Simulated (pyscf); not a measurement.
This saddle point was located with ωB97X-D3(BJ)/def2-SVP in PySCF.

```xyz
9

O     -1.4335    -1.2874     0.5765
Hf    -0.1710     0.4862     0.3281
O      0.8765    -0.9925     0.0165
O      0.2254     1.3848     2.0232
O     -0.4571     1.6573    -1.2171
H     -1.7670    -1.7084     1.3764
H     -0.3662    -1.5789     0.3393
H      0.7878     1.4566     2.7952
H     -0.2894     1.9056    -2.1262
```

Surface: singlet, charge 0. Lowest wavenumbers (cm⁻¹): 949i, 95, 113, 167, 171.

Task: What reaction is this the transition state of?

Result: `[OH][Hf]([OH])([OH])[OH]` <-> `[OH2]` + `[O]=[Hf]([OH])[OH]`, an elimination read from left to right: Hf–O, H–O broken and H–O formed. At ωB97M-D3(BJ)/def2-TZVP it lies +2.17 eV from the left side and -1.32 eV from the right (each side as separated species at their lowest minima found). On the product side the descent ends in an adduct with a Hf–O contact, 1.54 eV under the separated species and 0.13 eV under the saddle at ωB97X-D3(BJ)/def2-TZVP. At ωB97M-D3(BJ) the saddle lies under the separated products, which points to a path from their complex (located at ωB97X-D3(BJ) alone), and parting the products costs more than the saddle. What is counted as broken (Hf–O) persists as a longer contact in the product adduct; parting that adduct is a step of its own. At the saddle there is also a short H–Hf contact that neither side keeps. This is the saddle that the search found; another between the same sides may lie lower. Elements past Kr carry the def2 core potentials, without spin-orbit coupling.
